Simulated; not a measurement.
Two isomers of C4H7FO: A = `FC1CCOC1`, B = `C/C(=C/F)CO`.

Calculated with an electronic-structure code (gas phase, PBE0-D4/def2-TZVP geometries, no zero-point term in ΔE). CCSD(T)/CBS adds triple-zeta CCSD(T) − MP2 to the extrapolated MP2 energy (def2 sets, frozen cores). Functionals use def2-TZVPP. B3LYP here is the variant with VWN-RPA as its local correlation; programs differ in this. Each species was taken in one conformer, which may not be the lowest.

**Question.** Which isomer does CCSD(T)/CBS put lower? Give the gap. (Estimate.)

**Answer.** The program gave: A, by 9.0 kcal/mol.

**Question.** Give E(B) − E(A) in kcal/mol with B3LYP, PBE0-D4, B3LYP-D4, CCSD/def2-TZVPP, r2SCAN-D4, ωB97M-V, B2PLYP. (Estimate.)

**Answer.** The program gave: B3LYP 6.3, PBE0-D4 11.0, B3LYP-D4 6.8, CCSD/def2-TZVPP 9.9, r2SCAN-D4 9.3, ωB97M-V 10.1, B2PLYP 7.7. None reverses the order clearly.

Largest T1 diagnostic: 0.011.

From PBE to PBE0 (25 % exact exchange), in def2-TZVPP and without D4, E(B) − E(A) moves by +3.0 kcal/mol.

Wall-clock times of runs on species here (13 atoms): PBE0-D4/def2-TZVPP single point (2 runs), 3.4 to 5 s each; CCSD(T)/def2-TZVPP single point (2 runs), 6.7 to 7.5 min each. They ran on 4 threads of AMD EPYC 7R43 or Arm Neoverse V2. The hosts were shared, so the times are rough. The program was a development build.
